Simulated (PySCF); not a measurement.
One ligand changed at a time: Pt(CO)3L. Isolated molecules, 0 K electronic values unless said otherwise. One relaxed conformer stands for each flexible species; it need not be the lowest. Multiplicities are imposed; where one is given, others were not computed. Strings in code marks are SMILES.

These are TPSSh-D3(BJ)/def2-TZVP // TPSS-D3(BJ)/def2-SVP in PySCF values and carry that method's errors. All candidates: neutral, multiplicity 1. 

```json
{
  "LUMO": "-2.90 eV",
  "HOMO": "-8.18 eV",
  "HOMO–LUMO gap": "5.27 eV"
}
```

Q: Identify which member has these values.
(A) `c1ccncc1`
(B) [Pt(CO)3(CS)]
(C) `[C-]#[S+]`
(D) [Pt(CO)3(H2O)]

A: C, `[C-]#[S+]`. The others give [Pt(CO)3(H2O)]: -3.16 eV, -7.05 eV, 3.88 eV; [Pt(CO)3(CS)]: -2.57 eV, -6.84 eV, 4.27 eV; `c1ccncc1`: -1.31 eV, -6.61 eV, 5.30 eV
